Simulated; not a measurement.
Input file for the program: R-CCSD(T)/cc-pVDZ on CH2O (SMILES C=O).

Input:
```yaml
crystal:
  periodic: [false, false, false]
  atoms:
    - {symbol: C, position_ang: [-0.00586292, 0.00059870, 0.00001890]}
    - {symbol: O, position_ang: [1.18678857, -0.12118788, -0.00369973]}
    - {symbol: H, position_ang: [-0.49509527, 0.99418926, 0.00304429]}
    - {symbol: H, position_ang: [-0.68583039, -0.87360009, 0.00063654]}
basis:
  gaussian:
    orbitals: cc-pVDZ
magnetization: {spin_polarized: false}
correlation: {method: ccsd_t, electrons: outside_noble_gas}
scf: {lower_state_search: off}
```

It printed:

```
WARN dft: RAYON_NUM_THREADS=2 ignored (pool sized by the plan → 2); use --threads N
Functional definition: HF
these checks for a lower state are left out or cut short: stability, starts, cluster_reference, orbital_swaps, neighbouring_geometries, increment
integrals: 0.01 GiB planned
344 factors; integrals over basis functions are off by at most 9.4e-4 eV
mean field: 0.05 GiB planned
mean field evaluation 1: about -3096.8121 eV, gradient 3.0e1 eV
mean field evaluation 2: about -3096.8141 eV, gradient 3.0e1 eV
mean field evaluation 4: about -3098.7135 eV, gradient 2.2e0 eV
mean field evaluation 8: about -3098.7411 eV, gradient 7.3e-4 eV
mean field -3098.74111209 eV, -113.8766354670 hartree, gradient 1.0e-6 eV, S^2 0.000000; 0 other end points of the search recorded, 0 dependent functions left out
2 core orbitals not correlated
reference -3098.74111209 eV, -113.8766354670 hartree; 6, 6 occupied and 30, 30 virtual orbitals, 344 factors
second order -8.59825227 eV of doubles, -0.00000000 eV of singles
coupled cluster: 0.06 GiB planned
cycle   1  -8.68510026 eV  change   -8.7e-2 eV  update   7.9e-2
cycle   2  -8.95577411 eV  change   -2.7e-1 eV  update   2.5e-2
cycle   3  -9.03691702 eV  change   -8.1e-2 eV  update   1.4e-2
cycle   4  -9.03026318 eV  change    6.7e-3 eV  update   3.1e-3
cycle   5  -9.03109375 eV  change   -8.3e-4 eV  update   1.2e-3
cycle   6  -9.03137290 eV  change   -2.8e-4 eV  update   3.0e-4
cycle   7  -9.03117644 eV  change    2.0e-4 eV  update   1.0e-4
cycle   8  -9.03116405 eV  change    1.2e-5 eV  update   3.6e-5
cycle   9  -9.03116426 eV  change   -2.1e-7 eV  update   9.9e-6
perturbative correction -0.26696360 eV, -0.0098107312 hartree
Total energy: -3108.03923995 eV, -114.2183353634 hartree
Checks for a lower state left out: stability, starts, cluster_reference, orbital_swaps, neighbouring_geometries, increment
```

The calculation finished and met its thresholds.

Cost: about 0.29 core-seconds (a rough figure).
